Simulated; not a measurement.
System: ZnGeN₂ (Pna2₁, No. 33). Method: PBEsol (PAW).

Settings: plane-wave cutoff 520 eV, 6×6×8 k mesh (along the axes of the cell as run), Fermi–Dirac smearing 0.01 eV, scalar-relativistic PAW data made under PBE.

Cell (relaxed at this level):

```cif
data_Ge4N8Zn4
_chemical_formula_sum 'Ge4 Zn4 N8'
_space_group_name_H-M_alt 'P 1'
_space_group_IT_number 1
_cell_length_a 5.44560
_cell_length_b 6.40885
_cell_length_c 5.18714
_cell_angle_alpha 90.000
_cell_angle_beta 90.000
_cell_angle_gamma 90.000
loop_
_space_group_symop_operation_xyz
  'x, y, z'
loop_
_atom_site_label
_atom_site_type_symbol
_atom_site_fract_x
_atom_site_fract_y
_atom_site_fract_z
_atom_site_occupancy
Ge1 Ge 0.57725 0.37455 0.99993 1
Ge2 Ge 0.42275 0.62545 0.49993 1
Ge3 Ge 0.92275 0.87455 0.49993 1
Ge4 Ge 0.07725 0.12545 0.99993 1
Zn1 Zn 0.58402 0.87534 0.99966 1
Zn2 Zn 0.41598 0.12466 0.49966 1
Zn3 Zn 0.91598 0.37534 0.49966 1
Zn4 Zn 0.08402 0.62466 0.99966 1
N1 N 0.59669 0.86109 0.39054 1
N2 N 0.40331 0.13891 0.89054 1
N3 N 0.90331 0.36109 0.89054 1
N4 N 0.09669 0.63891 0.39054 1
N5 N 0.56729 0.38859 0.35988 1
N6 N 0.43271 0.61141 0.85988 1
N7 N 0.93271 0.88859 0.85988 1
N8 N 0.06729 0.11141 0.35988 1
```

Q: What does this level give for the band gap?

A: 
band gap: 1.82 eV (on the SCF k mesh)

Spin–orbit coupling is not included.

Computed values are for the static lattice.

The result took around 18 core-minutes (rough).

The program is a first-principles code.
